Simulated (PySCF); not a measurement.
Bonds broken one at a time in the series CF3-X. Gas-phase values, no solvent. One relaxed conformer stands for each flexible species; it need not be the lowest. Strings in code marks are SMILES.

Calculation: PySCF with PBE-D3(BJ)/def2-TZVP // B3LYP-D3(BJ)/def2-TZVP. 

| species | dipole moment (D) | highest occupied spin orbital (eV) |
|---|---|---|
| whole molecule (`FC(F)F`) | 1.47 | – |
| radical fragment (`F[CH]F`) | 1.23 | -5.17 |
| radical fragment (`F[C](F)C`) | 1.88 | -4.78 |
| whole molecule (`FC(F)(F)Cl`) | 0.27 | – |
| radical fragment (`F[C](F)I`) | 0.36 | -5.57 |
| whole molecule (`FC([SiH3])(F)F`) | 2.00 | – |
| radical fragment (`F[C](F)[SiH3]`) | 1.26 | -4.70 |
| whole molecule (`BC(F)(F)F`) | 1.67 | – |
| whole molecule (`F[C](F)(F)[GeH3]`) | 2.01 | – |
| radical fragment (`F[C](F)[GeH3]`) | 1.50 | -4.71 |
| whole molecule (`C([SeH])(F)(F)F`) | 1.24 | – |
| radical fragment (`[SeH]`) | 0.55 | -5.80 |
